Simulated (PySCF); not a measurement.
Bonds (- single, = double, # triple, : aromatic): C1-C2 1.519 Å, C2-N3 1.425 Å, N3=C4 1.196 Å, C4=O5 1.173 Å. C1 carries H6, H7, H8; C2 carries H9, H10.

Geometry: PBE0-D3(BJ)/def2-SVP; GIAO shifts from PySCF, gas phase, non-relativistic, averaged over equivalent atoms.

At PBE0/def2-TZVP (185 basis functions, 15 s wall time on 1 thread of an Arm Neoverse V1, shared host):
| atoms | δ (ppm) |
| --- | --- |
| C4 | 122.4 |
| C2 | 39.0 |
| C1 | 19.7 |
| N3 | 46.4 |
| O5 | 130.4 |
| H9/H10 | 3.18 |
| H6/H7/H8 | 1.27 |

Chemical shifts δ = σref − σ; ¹³C (186.65 ppm), ¹H (31.48 ppm) against TMS; ¹⁵N (265.93 ppm) against NH3; ¹⁷O (332.57 ppm) against H2O, all at this level.

Q: Predict the values at B97-2/pcSseg-2 on the same geometry.

A: 
```json
{"atoms": "C4", "δ at B97-2/pcSseg-2": "123.3", "change": "+0.9"}
{"atoms": "C2", "δ at B97-2/pcSseg-2": "40.5", "change": "+1.5"}
{"atoms": "C1", "δ at B97-2/pcSseg-2": "20.6", "change": "+0.9"}
{"atoms": "N3", "δ at B97-2/pcSseg-2": "42.6", "change": "-3.8"}
{"atoms": "O5", "δ at B97-2/pcSseg-2": "125.1", "change": "-5.3"}
{"atoms": "H9/H10", "δ at B97-2/pcSseg-2": "3.22", "change": "+0.04"}
{"atoms": "H6/H7/H8", "δ at B97-2/pcSseg-2": "1.30", "change": "+0.03"}
```

Shifts are taken against calculated references (same method and geometry level): ¹³C (183.46 ppm) and ¹H (31.36 ppm) vs TMS; ¹⁵N (259.60 ppm) vs NH3; ¹⁷O (326.24 ppm) vs H2O.

The largest change is at O5 (carbonyl oxygen). Cost: 250 basis functions, 28 s wall time on 1 thread of an Arm Neoverse V1, shared host. The order of the carbon signals is the same at both levels.

Experimental scales use liquid or dissolved standards, which lie at an offset from isolated NH3 (liquid NH3: subtract about 20 ppm) and H2O (liquid H2O: subtract about 36 ppm).
